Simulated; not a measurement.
```yaml
crystal:
  periodic: [false, false, false]
  atoms:
    - {symbol: F, position_ang: [-0.294389, -0.818590, 1.592084]}
    - {symbol: C, position_ang: [-0.186080, -0.472944, 0.595083]}
    - {symbol: C, position_ang: [0.071830, 0.684455, -0.454205]}
    - {symbol: O, position_ang: [0.074927, -1.234889, -0.551385]}
    - {symbol: H, position_ang: [0.686598, 1.482925, -0.609998]}
basis:
  gaussian: {orbitals: def2-mTZVP, final_grid: {core_spheres: 1, valence_spheres: 1, degree: 3}}
hamiltonian: {xc: {name: PBE}}
accuracy: high
output: {forces: true}
```

```sh
$ dft run in.yaml --threads 2 --pin off --events-out ev --progress --plain --max-ram 4352MiB
```

It prints (some lines left out):

```
Functional definition: PBE
1645 factors; integrals over basis functions are off by at most 3.8e-9 eV
mean field evaluation 1: about -6835.0869 eV, gradient 5.2e1 eV
mean field evaluation 2: about -6802.0165 eV, gradient 1.2e2 eV
mean field evaluation 4: about -6836.8883 eV, gradient 4.1e1 eV
mean field evaluation 8: about -6841.0932 eV, gradient 8.8e-1 eV
mean field evaluation 16: about -6841.3005 eV, gradient 3.6e0 eV
mean field evaluation 32: about -6841.7482 eV, gradient 2.3e-3 eV
mean field -6841.74820147 eV, -251.4296089004 hartree, gradient 8.2e-8 eV, S^2 0.000000; 0 other end points of the search recorded, 0 dependent functions left out
reference -6841.74820274 eV, -251.4296089472 hartree; 15, 15 occupied and 69, 69 virtual orbitals, 1645 factors
Total energy: -6841.74820274 eV, -251.4296089472 hartree
Atom 0 at    -0.294389    -0.818590     1.592084 Å, force    -7.599490   -10.884436     6.473017 eV/Å
Atom 1 at    -0.186080    -0.472944     0.595083 Å, force    14.485182    28.734073   -21.819733 eV/Å
Atom 2 at     0.071830     0.684455    -0.454205 Å, force    -2.907463   -30.711393    17.868542 eV/Å
Atom 3 at     0.074927    -1.234889    -0.551385 Å, force    -1.241018    15.741599     2.470659 eV/Å
Atom 4 at     0.686598     1.482925    -0.609998 Å, force    -2.737211    -2.879843    -4.992485 eV/Å
Dipole moment:     1.366182     0.115769     1.172598 e Å
```

In this input the integration grid is far too coarse. The calculation finished and met its thresholds. The result belongs to that input, not to the molecule as meant.
